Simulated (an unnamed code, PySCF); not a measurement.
Wanted: the gas-phase enthalpy of formation of [SiH3][SiH2][SiH2][SiH2][SiH3] at 298 K. Reaction (SMILES): [SiH3][SiH2][SiH2][SiH2][SiH3] + 3 [SiH4] (SiH4) → 4 [SiH3][SiH3]; bond separation energy.

Each molecule is optimised on its own at B3LYP-D3(BJ)/def2-TZVP (unnamed code), one conformer each, not searched for the lowest. Cores are frozen in the correlated levels unless marked. UHF or UKS for open shells. Spin-orbit coupling is left out. No relativistic terms. Basis-set limits of correlation are two-point, X^-3; Hartree-Fock from the larger set. The bracket is a focal-point correction in the basis named. Thermal terms are rigid-rotor harmonic-oscillator values from B3LYP-D3(BJ) frequencies (unnamed code or PySCF) at 298.15 K and 1 atm. 1 Eh = 627.5095 kcal/mol. PBE is always shown; the other two functionals were drawn at random. The atomisation route leaves out scalar relativity and anharmonic zero-point terms, the atoms' spin-orbit terms, and in the frozen-core level the core correlation. Atomic data: G2/97 table in ASE, which holds older values for B and Si.

Tabulated enthalpies of formation of the partners: [SiH3][SiH3] 19.1 kcal/mol, G2/97 table; [SiH4] (SiH4) 8.2 kcal/mol, G2/97 table. G2/97 and CRC values are older and not checked against later work.

| level | computed ΔH of the reaction (kcal/mol) | ΔHf by atomisation and measured atoms (kcal/mol) |
|---|---|---|
| PBE/def2-TZVPD (unnamed code) | 2.6 | 64.8 |
| r2SCAN-D4/def2-TZVPD (unnamed code + dftd4) | 4.5 | 36.1 |
| wB97M-V/def2-TZVPD (unnamed code) | 4.5 | 39.7 |
| RI-MP2/CBS(cc-pV(T+d)Z,cc-pV(Q+d)Z)+[CCSD(T)-MP2]/cc-pV(T+d)Z (unnamed code) | 4.9 | 32.3 |

**Question.** Derive ΔHf from the reaction at each level, and compare how far the levels part by the two routes.

**Answer.** 
The partners sum to 51.8 kcal/mol (products minus other reactants), so ΔHf = (51.8 - ΔH):
- PBE/def2-TZVPD: 49.2
- r2SCAN-D4/def2-TZVPD: 47.3
- wB97M-V/def2-TZVPD: 47.3
- RI-MP2/CBS(cc-pV(T+d)Z,cc-pV(Q+d)Z)+[CCSD(T)-MP2]/cc-pV(T+d)Z: 46.9
All levels span 2.3 kcal/mol by the reaction and 32.5 by atomisation; without PBE they span 0.4 and 7.4. The target has no sound value in the tables used.
